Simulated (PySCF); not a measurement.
The geometry has D12h symmetry (within 0.05 Å) and had no frequency check at the DFT level, so a distortion to lower symmetry isn't ruled out.

Delta-SCF ions had no search for a lower state. Excitations are Tamm–Dancoff values on a coarser integration grid. The basis has no diffuse functions, so Rydberg states are missing or too high.

**cyclo[24]carbon `C1#CC#CC#CC#CC#CC#CC#CC#CC#CC#CC#CC#C1` (charge 0, multiplicity 1)**

These are CAM-B3LYP-D3(BJ)/def2-SVP in PySCF 2.14.0 values and carry that method's errors.

```yaml
HOMO: -7.42 eV
dipole_moment: 0.00 D
LUMO: -2.91 eV
HOMO–LUMO gap: 4.51 eV
S1 excitation (TDA): 2.08 eV
S1 oscillator strength: 0.000
T1 excitation (TDA): 1.65 eV
S1–T1 gap (TDA): 0.43 eV
vertical ionisation energy (Delta-SCF): 7.89 eV
vertical electron affinity (Delta-SCF): 2.45 eV
total_energy: -912.6230 Ha
cost: about 50 core-minutes (a rough figure)
```

Bond lengths (Å): C1–C2 1.225, C1–C24 1.362, C2–C3 1.362, C3–C4 1.225, C4–C5 1.362, C5–C6 1.225, C6–C7 1.362, C7–C8 1.225, C8–C9 1.362, C9–C10 1.225, C10–C11 1.362, C11–C12 1.225, C12–C13 1.362, C13–C14 1.225, C14–C15 1.362, C15–C16 1.225, C16–C17 1.362, C17–C18 1.225, C18–C19 1.362, C19–C20 1.225, C20–C21 1.362, C21–C22 1.225, C22–C23 1.362, C23–C24 1.225. Angles (°): C2–C1–C24 165.0, C1–C2–C3 165.0, C2–C3–C4 165.0, C3–C4–C5 165.0, C4–C5–C6 165.0, C5–C6–C7 165.0, C6–C7–C8 165.0, C7–C8–C9 165.0, C8–C9–C10 165.0, C9–C10–C11 165.0, C10–C11–C12 165.0, C11–C12–C13 165.0, C12–C13–C14 165.0, C13–C14–C15 165.0, C14–C15–C16 165.0, C15–C16–C17 165.0, C16–C17–C18 165.0, C17–C18–C19 165.0, C18–C19–C20 165.0, C19–C20–C21 165.0, C20–C21–C22 165.0, C21–C22–C23 165.0, C22–C23–C24 165.0, C1–C24–C23 165.0.
